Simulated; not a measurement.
in.yaml

```yaml
crystal:
  periodic: [false, false, false]
  atoms:
    - {symbol: C, position_ang: [0.000000, 0.000000, 0.000000]}
    - {symbol: Ga, position_ang: [0.000000, 0.000000, 6.847000]}
basis:
  gaussian: {orbitals: cc-pVTZ}
magnetization: {spin_polarized: false, initial_magnetization: 3}
correlation: {active_space: {ras: {orbitals: [2, 3, 53], electrons: 4, max_holes: 2, max_particles: 2}, fixed_orbitals: true}}
output: {forces: true}
```

```sh
$ dft run in.yaml --threads 1 --pin off --events-out ev --progress --plain --max-ram 2393MiB
```

Q: One thing in this input was set wrong on purpose, beside settings that are merely unusual. What is the gravest fault, and what does the program do?

A: Electron count of the space is wrong. How the run ends: stopped by an error.
```
458 factors; integrals over basis functions are off by at most 1.8e-4 eV
mean field evaluation 1: about -53356.3004 eV, gradient 1.2e1 eV
mean field evaluation 2: about -53356.3004 eV, gradient 1.2e1 eV
mean field evaluation 4: about -53356.2450 eV, gradient 1.2e1 eV
mean field evaluation 8: about -53356.6183 eV, gradient 1.1e1 eV
mean field evaluation 16: about -53360.0476 eV, gradient 2.7e-5 eV
mean field evaluation 32: about -53360.0416 eV, gradient 2.1e-6 eV
mean field evaluation 64: about -53360.0454 eV, gradient 1.9e-2 eV
mean field evaluation 96: about -53360.0419 eV, gradient 1.6e-1 eV
mean field evaluation 128: about -53360.0439 eV, gradient 1.3e-4 eV
mean field evaluation 160: about -53360.0439 eV, gradient 7.2e-3 eV
mean field evaluation 192: about -53360.0475 eV, gradient 3.4e-3 eV
mean field evaluation 224: about -53360.0475 eV, gradient 2.2e-3 eV
mean field evaluation 256: about -53360.0449 eV, gradient 7.2e-6 eV
mean field evaluation 288: about -53359.2416 eV, gradient 7.2e0 eV
mean field evaluation 320: about -53360.0439 eV, gradient 2.0e-6 eV
mean field -53360.04755308 eV, -1960.9455788364 hartree, gradient 2.0e-6 eV, S^2 3.750000; 23 other end points of the search recorded, 0 dependent functions left out
reference -53360.04755308 eV, -1960.9455788364 hartree; 20, 17 occupied and 53, 56 virtual orbitals, 458 factors
Error: 4 electrons in 58 orbitals form no window around the highest filled level of the reference
```

Run time: the run behind this (2 atoms in its input) lasted 6.5 s of wall time on one thread of Arm Neoverse V2. The host was shared with other jobs. The program was a development build.
